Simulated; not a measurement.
C4H7N can be A, `C#CCCN`, or B, `C1=NCCC1`.

Program: an electronic-structure code. Geometries: PBE0-D4/def2-TZVP. ΔE: electronic, gas phase. CCSD(T)/CBS is the MP2 limit (def2-TZVPP, def2-QZVPP) plus CCSD(T) − MP2 in def2-TZVPP, frozen cores. DFT in def2-TZVPP. Each species was taken in one conformer, which may not be the lowest.

Task: Which isomer does CCSD(T)/CBS put lower? Give the gap. (An estimate is asked.)

Result: Computed: B, by 134.4 kJ/mol.

Task: Give E(B) − E(A) in kJ/mol with B2PLYP, HF/def2-TZVPP, PBE0-D4, MP2/def2-TZVPP, PBE-D4, CCSD(T)/def2-TZVPP, r2SCAN-D4. (Best estimate.)

Result: Computed: B2PLYP -130.7, HF/def2-TZVPP -127.1, PBE0-D4 -157.5, MP2/def2-TZVPP -134.5, PBE-D4 -152.0, CCSD(T)/def2-TZVPP -140.1, r2SCAN-D4 -149.0. None reverses the order clearly.

Largest T1 diagnostic: 0.011.

In def2-TZVPP, CCSD(T) changes the Hartree–Fock value by −13.0 kJ/mol (the triples alone add −2.0 kJ/mol) and MP2 changes it by −7.4 kJ/mol. The D4 term adds −5.5 kJ/mol with B3LYP and −2.6 kJ/mol with PBE0; it sums over pairs of atoms, weighted by their polarisabilities, and B3LYP, whose exchange is more repulsive, gets the larger term.

B3LYP here is the variant with VWN-RPA as its local correlation; programs differ in this.

Wall-clock times of runs on species here (12 atoms): PBE-D4/def2-TZVPP single point (2 runs), 2.2 to 3.8 s each; CCSD(T)/def2-TZVPP single point (2 runs), 2.1 to 3.6 min each. They ran on 4 threads of Arm Neoverse N1 or Arm Neoverse V2. The hosts were shared, and the program was a development build.
